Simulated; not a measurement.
```yaml
crystal:
  periodic: [false, false, false]
  atoms:
    - {symbol: O, position_ang: [-0.139722, -0.042168, 2.468609]}
    - {symbol: C, position_ang: [0.473261, 0.363837, 1.619393]}
    - {symbol: C, position_ang: [-0.447609, -0.398165, -1.633048]}
    - {symbol: O, position_ang: [0.169570, 0.016197, -2.475154]}
basis:
  gaussian: {orbitals: x2c-TZVPPall, fitting: {mean_field: cc-pVTZ-jkfit}}
total_charge: -3
magnetization: {spin_polarized: true, initial_magnetization: 1}
hamiltonian: {xc: {name: LC-wPBE}}
output: {forces: true}
```

```sh
$ dft run in.yaml --threads 2 --pin off --events-out ev --progress --plain --max-ram 4352MiB
```

It prints (some lines left out):

```
Functional definition: LC-wPBE
316 factors; integrals over basis functions are off by at most 6.9e-1 eV
316 factors; integrals over basis functions are off by at most 2.6e-5 eV
mean field evaluation 1: about -6134.7823 eV, gradient 5.6e1 eV
mean field evaluation 2: about -6133.7458 eV, gradient 6.9e1 eV
mean field evaluation 4: about -6146.5470 eV, gradient 3.2e0 eV
mean field evaluation 8: about -6146.5947 eV, gradient 1.8e-1 eV
mean field evaluation 64: about -6148.1541 eV, gradient 7.0e-1 eV
mean field evaluation 96: about -6147.9841 eV, gradient 1.4e0 eV
mean field -6148.18318899 eV, -225.9415648071 hartree, gradient 3.3e-6 eV, S^2 1.725617; 10 other end points of the search recorded, 0 dependent functions left out
reference -6148.18318900 eV, -225.9415648074 hartree; 16, 15 occupied and 108, 109 virtual orbitals, 316 factors
Total energy: -6148.18318900 eV, -225.9415648074 hartree
Relativity: scalar
Atom 0 at    -0.139722    -0.042168     2.468609 Å, force    -8.027310    -5.326490    10.837279 eV/Å
Atom 1 at     0.473261     0.363837     1.619393 Å, force     8.500340     5.702807    -9.630331 eV/Å
Atom 2 at    -0.447609    -0.398165    -1.633048 Å, force    -7.095042    -4.835155     7.418150 eV/Å
Atom 3 at     0.169570     0.016197    -2.475154 Å, force     6.622012     4.458838    -8.625097 eV/Å
Dipole moment:    -0.307465    -0.243498    -0.860569 e Å
```

Task: What is wrong with this run?

Result: The charge is far from anything that the molecule holds. The calculation finished and met its thresholds. The result belongs to that input, not to the molecule as meant.
